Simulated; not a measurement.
Species: acetamide, C2H5NO, charge 0, multiplicity 1. SMILES: CC(N)=O
Structure (B3LYP-D3(BJ)/def2-TZVP minimum search):
```xyz
9

O      0.4073     1.2798     0.2946
C      0.0816     0.1387     0.0326
N      0.9986    -0.8468    -0.1812
C     -1.3711    -0.2792    -0.0780
H      0.7349    -1.7900    -0.3981
H     -1.8457     0.3222    -0.8532
H     -1.5079    -1.3352    -0.3102
H     -1.8688    -0.0520     0.8647
H      1.9753    -0.6128    -0.1189
```

Wanted: vertical triplet-singlet gap, E(triplet) - E(singlet), in eV. Terms: no dispersion term unless named; non-relativistic; UHF or UKS for open shells; each state is the SCF solution reached for its charge and spin; spin-orbit terms left out; six Cartesian d functions in 6-31G* and its kin unless marked 5d. Ab initio and DFT rows: single points at B3LYP-D3(BJ) geometries. Levels can end on unlike triplets.

```json
[
 {"species": "charge 0, triplet", "coefficient": "+1", "E at B3LYP/6-31G*, Eh": "-209.01357", "E at B3LYP/def2-TZVPD, Eh": "-209.11825"},
 {"species": "charge 0, singlet", "coefficient": "-1", "E at B3LYP/6-31G*, Eh": "-209.21197", "E at B3LYP/def2-TZVPD, Eh": "-209.31142"}
]
```

 1 Eh = 27.2114 eV.

Problem. Work the quantity out at each level.

Solution. 
- B3LYP/6-31G*: the sum of coefficient times E is 0.19840 Eh, or 5.399 eV. Result: 5.40 eV.
- B3LYP/def2-TZVPD: the sum of coefficient times E is 0.19317 Eh, or 5.256 eV. Result: 5.26 eV.
